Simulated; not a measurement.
Born–Oppenheimer molecular dynamics of C$_{3}$H$_{7}$FS$_{2}$ (13 atoms, charge 0, multiplicity 1). It starts from a relaxed structure.

The calculation used an electronic-structure code, RKS PBE/STO-3G.

```
ensemble        : NVT, Nosé–Hoover chain
time step       : 1 fs
steps asked     : 250
set temperature : 300 K
thermostat      : time constant 100 fs, chain length 3 (defaults)
seed            : 348658
```

Frames 1 fs apart, positions in Å, forces in eV/Å.

Velocities at 210.0 fs (Å/ps):

```
C 0.86 -1.16 0.22
S -1.15 0.28 1.19
C 7.94 6.89 4.90
F -4.71 -4.18 -2.52
C 1.69 -2.58 -1.85
S 0.78 0.86 0.90
H 3.22 23.42 -12.70
H -10.99 -5.67 3.42
H 7.40 -8.10 -2.88
H -11.36 10.50 -27.90
H 25.04 -2.40 -17.05
H -16.99 1.73 1.51
H -20.63 -14.56 -2.20
```

```xyz
13
Properties=species:S:1:pos:R:3:forces:R:3 time_fs=210.0 energy_less_start_eV=0.349 T=246
C 0.059 -2.408 0.086 -1.07 0.35 -0.20
S 0.345 -1.006 -1.078 0.00 -0.99 -0.39
C -0.145 0.337 0.036 1.14 0.95 0.81
F -1.521 0.479 0.268 -0.49 0.08 -0.19
C 0.516 1.692 -0.517 -0.26 0.69 0.15
S -0.203 3.167 0.436 -0.29 -1.60 -1.61
H -0.975 -2.814 0.029 -0.06 0.27 -0.15
H 0.694 -3.238 -0.227 0.70 -0.35 0.22
H 0.195 -2.117 1.149 0.51 -0.11 -0.20
H 0.376 0.152 1.018 -0.25 -0.10 0.24
H 1.604 1.700 -0.278 -0.18 -0.31 -0.24
H 0.390 1.697 -1.652 0.02 0.56 1.02
H -1.447 2.665 0.051 0.23 0.55 0.54
13
Properties=species:S:1:pos:R:3:forces:R:3 time_fs=211.0 energy_less_start_eV=0.372 T=233
C 0.060 -2.409 0.086 -0.77 0.53 -0.33
S 0.344 -1.006 -1.077 0.10 -0.88 -0.36
C -0.137 0.344 0.041 0.16 0.87 -0.45
F -1.525 0.475 0.266 -0.16 0.14 -0.21
C 0.517 1.690 -0.519 0.30 0.87 0.40
S -0.203 3.168 0.437 -0.72 -1.81 -1.74
H -0.972 -2.790 0.015 -0.39 0.06 -0.06
H 0.686 -3.245 -0.222 0.70 -0.37 0.14
H 0.205 -2.125 1.145 0.46 -0.06 -0.04
H 0.363 0.162 0.992 0.38 -0.32 1.45
H 1.629 1.696 -0.296 -0.85 -0.27 -0.31
H 0.373 1.701 -1.645 0.05 0.52 0.83
H -1.466 2.653 0.051 0.75 0.71 0.67
13
Properties=species:S:1:pos:R:3:forces:R:3 time_fs=212.0 energy_less_start_eV=0.405 T=215
C 0.060 -2.409 0.086 -0.37 0.45 -0.51
S 0.343 -1.006 -1.076 0.21 -0.74 -0.32
C -0.128 0.352 0.046 -0.68 0.71 -1.40
F -1.530 0.471 0.263 0.19 0.19 -0.22
C 0.519 1.688 -0.520 0.60 1.02 0.79
S -0.202 3.168 0.437 -0.89 -1.88 -1.74
H -0.972 -2.764 0.001 -0.60 -0.13 0.05
H 0.685 -3.256 -0.216 0.50 -0.18 0.11
H 0.219 -2.135 1.140 0.37 0.01 0.11
H 0.354 0.169 0.979 0.85 -0.47 2.33
H 1.645 1.690 -0.318 -1.20 -0.21 -0.30
H 0.356 1.710 -1.631 0.02 0.46 0.40
H -1.479 2.647 0.058 1.01 0.76 0.71
13
Properties=species:S:1:pos:R:3:forces:R:3 time_fs=213.0 energy_less_start_eV=0.370 T=239
C 0.059 -2.410 0.085 -0.06 0.19 -0.66
S 0.342 -1.007 -1.075 0.31 -0.59 -0.28
C -0.120 0.360 0.050 -1.04 0.35 -1.38
F -1.535 0.467 0.260 0.54 0.25 -0.24
C 0.521 1.688 -0.521 0.56 1.13 1.22
S -0.202 3.168 0.437 -0.78 -1.80 -1.63
H -0.979 -2.740 -0.012 -0.57 -0.25 0.17
H 0.689 -3.269 -0.209 0.19 0.11 0.09
H 0.237 -2.144 1.137 0.24 0.08 0.20
H 0.353 0.172 0.988 0.81 -0.43 2.22
H 1.649 1.681 -0.342 -1.18 -0.14 -0.21
H 0.340 1.724 -1.613 -0.05 0.39 -0.16
H -1.481 2.650 0.072 1.02 0.70 0.66
13
Properties=species:S:1:pos:R:3:forces:R:3 time_fs=214.0 energy_less_start_eV=0.289 T=293
C 0.059 -2.410 0.084 0.04 -0.10 -0.69
S 0.341 -1.007 -1.074 0.42 -0.44 -0.25
C -0.113 0.369 0.052 -0.96 -0.20 -0.43
F -1.540 0.463 0.257 0.90 0.30 -0.26
C 0.524 1.688 -0.521 0.15 1.22 1.48
S -0.202 3.167 0.436 -0.39 -1.58 -1.41
H -0.991 -2.718 -0.024 -0.31 -0.31 0.32
H 0.695 -3.281 -0.202 -0.12 0.38 0.05
H 0.257 -2.152 1.136 0.09 0.12 0.17
H 0.360 0.170 1.019 0.34 -0.18 1.18
H 1.643 1.671 -0.368 -0.78 -0.06 -0.06
H 0.323 1.742 -1.596 -0.12 0.32 -0.62
H -1.474 2.658 0.092 0.75 0.53 0.52
13
Properties=species:S:1:pos:R:3:forces:R:3 time_fs=215.0 energy_less_start_eV=0.259 T=314
C 0.058 -2.410 0.082 -0.05 -0.28 -0.57
S 0.340 -1.008 -1.073 0.51 -0.29 -0.21
C -0.107 0.378 0.055 -0.79 -0.81 0.75
F -1.544 0.459 0.254 1.23 0.35 -0.28
C 0.527 1.689 -0.520 -0.61 1.30 1.40
S -0.202 3.165 0.434 0.25 -1.23 -1.09
H -1.006 -2.699 -0.033 0.08 -0.33 0.46
H 0.700 -3.289 -0.193 -0.34 0.53 -0.03
H 0.278 -2.159 1.136 -0.08 0.15 0.04
H 0.371 0.167 1.061 -0.22 0.12 -0.11
H 1.629 1.661 -0.395 -0.08 0.02 0.11
H 0.305 1.763 -1.585 -0.15 0.21 -0.78
H -1.460 2.672 0.117 0.23 0.25 0.31
13
Properties=species:S:1:pos:R:3:forces:R:3 time_fs=216.0 energy_less_start_eV=0.317 T=277
C 0.058 -2.410 0.080 -0.22 -0.29 -0.33
S 0.339 -1.009 -1.073 0.59 -0.14 -0.17
C -0.101 0.386 0.058 -0.74 -1.34 1.62
F -1.548 0.456 0.251 1.52 0.40 -0.28
C 0.529 1.691 -0.517 -1.52 1.38 0.96
S -0.202 3.163 0.433 1.07 -0.77 -0.73
H -1.020 -2.683 -0.038 0.45 -0.34 0.58
H 0.701 -3.292 -0.185 -0.43 0.51 -0.16
H 0.298 -2.165 1.137 -0.25 0.16 -0.13
H 0.379 0.164 1.102 -0.61 0.36 -1.12
H 1.613 1.651 -0.421 0.71 0.09 0.26
H 0.286 1.786 -1.582 -0.10 0.07 -0.57
H -1.444 2.689 0.145 -0.46 -0.10 0.07
13
Properties=species:S:1:pos:R:3:forces:R:3 time_fs=217.0 energy_less_start_eV=0.410 T=217
C 0.057 -2.411 0.078 -0.39 -0.11 -0.04
S 0.339 -1.010 -1.072 0.65 0.01 -0.12
C -0.096 0.393 0.062 -0.85 -1.72 2.02
F -1.550 0.452 0.248 1.73 0.44 -0.27
C 0.531 1.694 -0.514 -2.19 1.44 0.33
S -0.202 3.161 0.431 1.83 -0.30 -0.38
H -1.030 -2.671 -0.037 0.66 -0.37 0.64
H 0.698 -3.289 -0.179 -0.39 0.33 -0.31
H 0.316 -2.170 1.136 -0.38 0.17 -0.28
H 0.381 0.166 1.133 -0.78 0.49 -1.68
H 1.605 1.641 -0.445 1.18 0.16 0.34
H 0.265 1.809 -1.584 0.03 -0.11 -0.13
H -1.432 2.704 0.174 -1.11 -0.43 -0.13
13
Properties=species:S:1:pos:R:3:forces:R:3 time_fs=218.0 energy_less_start_eV=0.456 T=186
C 0.056 -2.412 0.075 -0.47 0.20 0.23
S 0.338 -1.010 -1.071 0.68 0.14 -0.07
C -0.091 0.399 0.068 -1.06 -1.94 1.96
F -1.552 0.449 0.244 1.87 0.48 -0.24
C 0.530 1.698 -0.511 -2.27 1.42 -0.25
S -0.201 3.159 0.429 2.23 0.08 -0.10
H -1.034 -2.662 -0.029 0.66 -0.41 0.64
H 0.691 -3.284 -0.175 -0.24 0.04 -0.46
H 0.331 -2.172 1.133 -0.46 0.18 -0.34
H 0.376 0.171 1.147 -0.75 0.50 -1.80
H 1.608 1.634 -0.465 1.06 0.25 0.36
H 0.245 1.832 -1.588 0.17 -0.30 0.31
H -1.430 2.716 0.201 -1.41 -0.63 -0.24
13
Properties=species:S:1:pos:R:3:forces:R:3 time_fs=219.0 energy_less_start_eV=0.426 T=206
C 0.054 -2.412 0.073 -0.42 0.52 0.39
S 0.338 -1.011 -1.071 0.68 0.25 -0.01
C -0.087 0.403 0.075 -1.35 -1.97 1.45
F -1.553 0.446 0.240 1.91 0.50 -0.21
C 0.528 1.704 -0.507 -1.77 1.27 -0.65
S -0.199 3.157 0.427 2.06 0.28 0.07
H -1.031 -2.656 -0.016 0.45 -0.46 0.58
H 0.682 -3.279 -0.176 -0.06 -0.26 -0.57
H 0.341 -2.173 1.127 -0.47 0.19 -0.29
H 0.364 0.182 1.145 -0.54 0.41 -1.48
H 1.622 1.628 -0.482 0.41 0.35 0.36
H 0.226 1.851 -1.588 0.29 -0.47 0.59
H -1.442 2.721 0.227 -1.19 -0.63 -0.24
13
Properties=species:S:1:pos:R:3:forces:R:3 time_fs=220.0 energy_less_start_eV=0.371 T=242
C 0.053 -2.412 0.071 -0.22 0.73 0.42
S 0.338 -1.012 -1.070 0.65 0.35 0.05
C -0.085 0.406 0.084 -1.73 -1.81 0.44
F -1.553 0.443 0.237 1.88 0.53 -0.16
C 0.524 1.711 -0.504 -1.03 0.99 -0.81
S -0.197 3.155 0.425 1.41 0.35 0.19
H -1.024 -2.655 0.003 0.08 -0.50 0.48
H 0.673 -3.275 -0.182 0.07 -0.44 -0.61
H 0.346 -2.172 1.117 -0.39 0.20 -0.12
H 0.346 0.197 1.128 -0.16 0.21 -0.69
H 1.639 1.626 -0.495 -0.40 0.45 0.37
H 0.210 1.867 -1.583 0.34 -0.58 0.62
H -1.466 2.720 0.250 -0.53 -0.48 -0.17
13
Properties=species:S:1:pos:R:3:forces:R:3 time_fs=221.0 energy_less_start_eV=0.362 T=249
C 0.051 -2.412 0.070 0.06 0.72 0.30
S 0.339 -1.012 -1.069 0.60 0.43 0.12
C -0.083 0.407 0.093 -2.16 -1.50 -0.98
F -1.552 0.441 0.233 1.79 0.54 -0.11
C 0.519 1.718 -0.502 -0.38 0.62 -0.73
S -0.195 3.153 0.423 0.59 0.37 0.30
H -1.016 -2.659 0.026 -0.30 -0.52 0.35
H 0.664 -3.276 -0.195 0.09 -0.43 -0.55
H 0.348 -2.170 1.107 -0.25 0.21 0.10
H 0.327 0.213 1.104 0.38 -0.07 0.52
H 1.653 1.628 -0.505 -1.03 0.52 0.39
H 0.197 1.876 -1.572 0.32 -0.63 0.41
H -1.494 2.715 0.271 0.27 -0.26 -0.10
```

Of the whole run (250 fs, mean temperature of the second half 225 K): The conserved energy stayed within 1.1 meV per atom of its start (net change 0.8 meV per atom), so the integration is sound. The mean temperature of the second half is 25 % below the set value. A run of 0.25 ps of so small a system gives no equilibrium averages. Limits of this set-up: minimal basis.

Time of the run: 8.1 min on 1 CPU thread of a shared host.
